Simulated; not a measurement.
# One shape, several levels: C3H8 (propane)

We compute a comparison of 6 runs (HF/6-31G*, B3LYP/6-31G*, PBE0/def2-SVP, MP2/def2-SVPD, MP2/aug-cc-pVDZ) of C3H8 (propane). 

The calculation is run with an electronic-structure code.

3 further runs of the same task are left out: 2 for a known fault of the program, 1 that didn't finish.

**1. The structure to begin with**

The species is C3H8 (11 atoms), meant as a singlet with charge 0. SMILES: `CCC`. The coordinates come from a PBE0-D4/def2-TZVP relaxation.

Bond lengths: C1–C2 1.519 Å, C2–C3 1.519 Å, C1–H4 1.094 Å, C1–H5 1.094 Å, C1–H6 1.093 Å, C2–H7 1.095 Å, C2–H8 1.095 Å, C3–H9 1.093 Å, C3–H10 1.094 Å, C3–H11 1.094 Å. Some angles: C1–C2–C3 112.7°, C1–C2–H7 109.5°, C1–C2–H8 109.5°, C3–C2–H7 109.5°, C3–C2–H8 109.5°, C2–C1–H4 111.1°, C2–C1–H5 111.1°, C2–C1–H6 111.7°, C2–C3–H9 111.7°, C2–C3–H10 111.0°.

**2. Energy and forces at HF/6-31G(d) (spherical functions) (run 1)**

File molecule.yaml:

```yaml
crystal:
  periodic: [false, false, false]
  atoms:
    - {symbol: C, position_ang: [-0.832500, 0.724300, -0.658500]}
    - {symbol: C, position_ang: [-0.124000, 0.185100, 0.572600]}
    - {symbol: C, position_ang: [0.924300, -0.861400, 0.234500]}
    - {symbol: H, position_ang: [-1.340400, -0.077400, -1.202300]}
    - {symbol: H, position_ang: [-0.122300, 1.189000, -1.348600]}
    - {symbol: H, position_ang: [-1.581700, 1.475200, -0.396800]}
    - {symbol: H, position_ang: [0.347000, 1.012100, 1.114700]}
    - {symbol: H, position_ang: [-0.861000, -0.244700, 1.259400]}
    - {symbol: H, position_ang: [1.423000, -1.237800, 1.130800]}
    - {symbol: H, position_ang: [1.692700, -0.448800, -0.425700]}
    - {symbol: H, position_ang: [0.475000, -1.715700, -0.280200]}
basis:
  gaussian:
    orbitals: 6-31G_st_-spherical.json
total_charge: 0
hamiltonian:
  xc: hf
accuracy: high
output: {forces: true, orbitals: {seedname: orbitals}}
```

The basis set 6-31G* is read from a file made from the Basis Set Exchange's data (not shown).

The run is started by

```console
$ dft run molecule.yaml --threads 1 --pin off --max-ram 2610MiB --events-out events.jsonl --progress --plain --runs-dir runs
```

Standard output, cut to the lines that bear on the results:

```text
Warning: RAYON_NUM_THREADS=1 ignored (pool sized by the plan → 1); use --threads N
Functional definition: HF
  name "HF"
[...]
1505 factors; integrals over basis functions are off by at most 2.6e-9 eV
[...]
mean field -3218.08957860 eV, -118.2626107142 hartree, gradient 1.0e-8 eV, S^2 0.000000; 0 other end points of the search recorded, 0 dependent functions left out
[...]
reference -3218.08957860 eV, -118.2626107142 hartree; 13, 13 occupied and 45, 45 virtual orbitals, 1505 factors
Total energy: -3218.08957860 eV, -118.2626107142 hartree
Atom 0 at    -0.832500     0.724300    -0.658500 Å, force    -0.221289     0.166948    -0.428517 eV/Å
Atom 1 at    -0.124000     0.185100     0.572600 Å, force    -0.121335     0.182171     0.566581 eV/Å
Atom 2 at     0.924300    -0.861400     0.234500 Å, force     0.345736    -0.349569    -0.140393 eV/Å
Atom 3 at    -1.340400    -0.077400    -1.202300 Å, force     0.104213     0.192597     0.122874 eV/Å
Atom 4 at    -0.122300     1.189000    -1.348600 Å, force    -0.174026    -0.095849     0.157458 eV/Å
Atom 5 at    -1.581700     1.475200    -0.396800 Å, force     0.170414    -0.170573    -0.054351 eV/Å
Atom 6 at     0.347000     1.012100     1.114700 Å, force    -0.111554    -0.201219    -0.138920 eV/Å
Atom 7 at    -0.861000    -0.244700     1.259400 Å, force     0.178190     0.100441    -0.173031 eV/Å
Atom 8 at     1.423000    -1.237800     1.130800 Å, force    -0.116390     0.088824    -0.201198 eV/Å
Atom 9 at     1.692700    -0.448800    -0.425700 Å, force    -0.166387    -0.102271     0.161092 eV/Å
Atom 10 at     0.475000    -1.715700    -0.280200 Å, force     0.112428     0.188500     0.128403 eV/Å
Dipole moment:    -0.002764     0.004104     0.012664 e Å
```

It took 2.1 s on 1 thread of Arm Neoverse V1, shared host; peak memory 0.12 GiB.

**3. Energy and gradient at B3LYP/6-31G(d) (spherical functions) (run 2)**

File input.yaml:

```yaml
crystal:
  periodic: [false, false, false]
  atoms:
    - {symbol: C, position_ang: [-0.832500, 0.724300, -0.658500]}
    - {symbol: C, position_ang: [-0.124000, 0.185100, 0.572600]}
    - {symbol: C, position_ang: [0.924300, -0.861400, 0.234500]}
    - {symbol: H, position_ang: [-1.340400, -0.077400, -1.202300]}
    - {symbol: H, position_ang: [-0.122300, 1.189000, -1.348600]}
    - {symbol: H, position_ang: [-1.581700, 1.475200, -0.396800]}
    - {symbol: H, position_ang: [0.347000, 1.012100, 1.114700]}
    - {symbol: H, position_ang: [-0.861000, -0.244700, 1.259400]}
    - {symbol: H, position_ang: [1.423000, -1.237800, 1.130800]}
    - {symbol: H, position_ang: [1.692700, -0.448800, -0.425700]}
    - {symbol: H, position_ang: [0.475000, -1.715700, -0.280200]}
basis:
  gaussian:
    orbitals: 6-31G_st_-spherical.json
hamiltonian:
  xc: {name: B3LYP}
accuracy: high
output: {forces: true, orbitals: {seedname: orbitals}}
```

The basis set 6-31G* is read from a file made from the Basis Set Exchange's data (not shown).

The run is started by

```console
$ dft run input.yaml --threads 1 --pin off --max-ram 2610MiB --events-out events.jsonl --progress --plain --runs-dir runs
```

Standard output:

```text
Warning: RAYON_NUM_THREADS=1 ignored (pool sized by the plan → 1); use --threads N
[... 16 lines left out ...]
Total energy: -3242.01618694 eV, -119.1418973526 hartree
[... 11 lines left out ...]
Dipole moment:    -0.002423     0.003599     0.011096 e Å
```

Run time: 5.7 s. Hardware: 1 thread of Arm Neoverse V1, shared host; peak memory 0.17 GiB.

**4. Energy and forces at B3LYP/6-31G(d) (Cartesian functions) (run 3)**

File molecule.yaml:

```yaml
crystal:
  periodic: [false, false, false]
  atoms:
    - symbol: C
      position_ang: [-0.832500, 0.724300, -0.658500]
    - symbol: C
      position_ang: [-0.124000, 0.185100, 0.572600]
    - symbol: C
      position_ang: [0.924300, -0.861400, 0.234500]
    - symbol: H
      position_ang: [-1.340400, -0.077400, -1.202300]
    - symbol: H
      position_ang: [-0.122300, 1.189000, -1.348600]
    - symbol: H
      position_ang: [-1.581700, 1.475200, -0.396800]
    - symbol: H
      position_ang: [0.347000, 1.012100, 1.114700]
    - symbol: H
      position_ang: [-0.861000, -0.244700, 1.259400]
    - symbol: H
      position_ang: [1.423000, -1.237800, 1.130800]
    - symbol: H
      position_ang: [1.692700, -0.448800, -0.425700]
    - symbol: H
      position_ang: [0.475000, -1.715700, -0.280200]
basis:
  gaussian:
    orbitals: "6-31G*"
output:
  forces: true
  orbitals: {seedname: orbitals}
hamiltonian:
  xc: {name: B3LYP}
accuracy: high
```

The run is started by

```console
$ dft run molecule.yaml --threads 1 --pin off --max-ram 2610MiB --events-out events.jsonl --progress --plain --runs-dir runs
```

Standard output:

```text
Warning: RAYON_NUM_THREADS=1 ignored (pool sized by the plan → 1); use --threads N
[... 16 lines left out ...]
Total energy: -3242.07330537 eV, -119.1439964161 hartree
[... 11 lines left out ...]
Dipole moment:    -0.002405     0.003572     0.011012 e Å
```

Wall time 5.7 s (1 thread of Arm Neoverse V1, shared host); peak memory 0.17 GiB.

Runs 4 to 5 aren't shown in full; the table further down has their settings and results.

**5. Energy and gradient at MP2/aug-cc-pVDZ (run 6)**

Edit molecule.yaml of step 4 so:

```diff
@@ -1 +1,4 @@
+basis:
+  gaussian:
+    orbitals: aug-cc-pVDZ
 crystal:
@@ -25,10 +28,6 @@
       position_ang: [0.475000, -1.715700, -0.280200]
-basis:
-  gaussian:
-    orbitals: "6-31G*"
-output:
-  forces: true
-  orbitals: {seedname: orbitals}
-hamiltonian:
-  xc: {name: B3LYP}
+correlation:
+  method: mp2
+  frozen_orbitals: {C: 1, H: 0}
 accuracy: high
+output: {forces: true, orbitals: {seedname: orbitals}}
```

The run is started by

```console
$ dft run molecule.yaml --threads 1 --pin off --max-ram 2610MiB --events-out events.jsonl --progress --plain --runs-dir runs
```

Standard output:

```text
Warning: RAYON_NUM_THREADS=1 ignored (pool sized by the plan → 1); use --threads N
[... 10 lines left out ...]
3 core orbitals not correlated: weight in the atoms' cores, before any rotation towards them, 1.000 or more for the frozen orbitals, at most 0.000 for the correlated occupied ones
[... 3 lines left out ...]
Total energy: -3231.02555898 eV, -118.7379992249 hartree
[... 11 lines left out ...]
Dipole moment:    -0.003864     0.005752     0.017760 e Å
```

Run time: 21 s. Hardware: 1 thread of Arm Neoverse V1, shared host; peak memory 0.63 GiB.

**6. Overview of the runs**

```csv
run,level,Cartesian functions,frozen core orbitals,energy (Eh),dipole moment (D),HOMO energy (eV),LUMO energy (eV),wall time
1,HF/6-31G* (spherical functions),no,–,-118.262611,0.07,-12.67,6.34,2.1 s
2,B3LYP/6-31G* (spherical functions),no,–,-119.141897,0.06,-8.81,2.63,5.7 s
3,B3LYP/6-31G* (Cartesian functions),yes,–,-119.143996,0.06,-8.81,2.63,5.7 s
4,PBE0/def2-SVP,no,–,-118.901314,0.05,-9.08,1.95,7.5 s
5,MP2/def2-SVPD,no,3,-118.649330,0.08,-12.71,2.84,17 s
6,MP2/aug-cc-pVDZ,no,3,-118.737999,0.09,-12.65,1.05,21 s
```

**7. Summary of results**

| quantity | value |
| --- | --- |
| run 6: total energy | -118.73800 Eh |
| run 6: dipole moment (correlated density) | 0.09 D |
| run 6: HOMO energy (Hartree–Fock orbitals) | -12.65 eV |
| run 6: LUMO energy (Hartree–Fock orbitals) | 1.05 eV |
| run 6: HOMO–LUMO gap (Hartree–Fock orbitals) | 13.70 eV |
| run 6: correlation energy (3 core orbitals frozen) | -461.8 mEh |
| run 6: largest force on an atom | 0.316 eV/Å |

In words: The dipole moment (its size) runs from 0.05 D (PBE0/def2-SVP) to 0.09 D (MP2/aug-cc-pVDZ). The two ends differ in method and basis. Over runs 1, 2, 3, 4 the HOMO–LUMO gap runs from 11.03 eV (PBE0/def2-SVP) to 19.01 eV (HF/6-31G*). Totals of different functionals can't be ranked against each other. All runs together took 59 s, the longest 21 s.
